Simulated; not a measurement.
Geometry (Å), basis aug-cc-pVDZ:
```xyz
7

C      1.27659    -0.02760     0.09410
C      0.00219    -0.01387    -0.35644
C     -1.27764     0.03422     0.07604
H      2.12483    -0.07439    -0.57724
H      1.49660     0.00841     1.16178
H     -2.11756     0.02829    -0.60725
H     -1.51072     0.08120     1.14051
```

Output of a run of the program:

```
WARN dft: RAYON_NUM_THREADS=1 ignored (pool sized by the plan → 1); use --threads N
Functional definition: HF
integrals: 0.25 GiB planned
1052 factors; integrals over basis functions are off by at most 7.3e-4 eV
mean field: 0.32 GiB planned
mean field evaluation 1: about -3149.0674 eV, gradient 1.9e1 eV
mean field evaluation 2: about -3149.0705 eV, gradient 1.9e1 eV
mean field evaluation 4: about -3151.7680 eV, gradient 2.8e0 eV
mean field evaluation 8: about -3151.9141 eV, gradient 2.9e-1 eV
mean field evaluation 16: about -3151.8728 eV, gradient 1.1e0 eV
mean field evaluation 32: about -3148.6176 eV, gradient 1.2e-3 eV
mean field -3151.91678071 eV, -115.8308052453 hartree, gradient 3.7e-6 eV, S^2 2.117543; 1 other end points of the search recorded, 0 dependent functions left out
determinant -3151.91678071 eV, -115.8308052453 hartree, with singles and doubles -3163.00262090 eV, -116.2382023577 hartree
determinant -3148.61758188 eV, -115.7095619244 hartree, with singles and doubles -3159.14760321 eV, -116.0965330709 hartree
3 core orbitals not correlated
reference -3151.91678071 eV, -115.8308052453 hartree; 9, 7 occupied and 93, 95 virtual orbitals, 1052 factors
too little memory for Intel AMX tiles; the run may be slower
densities: 1.55 GiB planned
second order -9.79810548 eV of doubles, -0.00000000 eV of singles
coupled cluster: 0.94 GiB planned
cycle   1  -11.05482205 eV  change   -4.0e-1 eV  update   2.4e-2
cycle   2  -11.07212914 eV  change   -1.7e-2 eV  update   6.4e-3
cycle   3  -11.07498768 eV  change   -2.9e-3 eV  update   3.1e-3
cycle   4  -11.07570971 eV  change   -7.2e-4 eV  update   9.9e-4
cycle   5  -11.07604868 eV  change   -3.4e-4 eV  update   3.7e-4
cycle   6  -11.07620926 eV  change   -1.6e-4 eV  update   1.4e-4
cycle   7  -11.07628680 eV  change   -7.8e-5 eV  update   5.4e-5
cycle   8  -11.07630797 eV  change   -2.1e-5 eV  update   2.1e-5
cycle   9  -11.07630907 eV  change   -1.1e-6 eV  update   8.3e-6
cycle  10  -11.07631076 eV  change   -1.7e-6 eV  update   3.5e-6
cycle  11  -11.07631206 eV  change   -1.3e-6 eV  update   1.6e-6
cycle  12  -11.07631247 eV  change   -4.2e-7 eV  update   7.0e-7
coupled cluster: 0.94 GiB planned
perturbative correction -0.42427016 eV, -0.0155916410 hartree
the calculation of the forces begins
Total energy: -3163.41736335 eV, -116.2534438619 hartree
Atom 0 at     1.276595    -0.027601     0.094104 Å, force     1.003065    -0.007164     0.448531 eV/Å
Atom 1 at     0.002186    -0.013873    -0.356440 Å, force     0.007351    -0.046660    -1.198801 eV/Å
Atom 2 at    -1.277638     0.034223     0.076036 Å, force    -1.008478     0.041525     0.434302 eV/Å
Atom 3 at     2.124827    -0.074394    -0.577240 Å, force     0.364665    -0.020645    -0.302236 eV/Å
Atom 4 at     1.496602     0.008409     1.161782 Å, force     0.083495     0.015923     0.463397 eV/Å
Atom 5 at    -2.117564     0.028292    -0.607250 Å, force    -0.360927    -0.003082    -0.307369 eV/Å
Atom 6 at    -1.510719     0.081200     1.140508 Å, force    -0.089170     0.020102     0.462176 eV/Å
Dipole moment:    -0.000791     0.005023     0.129060 e Å
```

Problem. Write an input that produces this run.

Solution. One answer among several that fit: 
Input:
```yaml
crystal:
  periodic: [false, false, false]
  atoms:
    - {symbol: C, position_ang: [1.27659452, -0.02760110, 0.09410419]}
    - {symbol: C, position_ang: [0.00218561, -0.01387330, -0.35644002]}
    - {symbol: C, position_ang: [-1.27763778, 0.03422327, 0.07603588]}
    - {symbol: H, position_ang: [2.12482728, -0.07439412, -0.57723991]}
    - {symbol: H, position_ang: [1.49660155, 0.00840905, 1.16178151]}
    - {symbol: H, position_ang: [-2.11756425, 0.02829160, -0.60725004]}
    - {symbol: H, position_ang: [-1.51071869, 0.08120027, 1.14050812]}
basis:
  gaussian:
    orbitals: aug-cc-pVDZ
magnetization: {spin_polarized: true, initial_magnetization: 2}
correlation: {method: ccsd_t, electrons: outside_noble_gas}
output: {forces: true}
```

The determinant is spin-contaminated: <S^2> is 2.12 against 2.00 for a pure state.
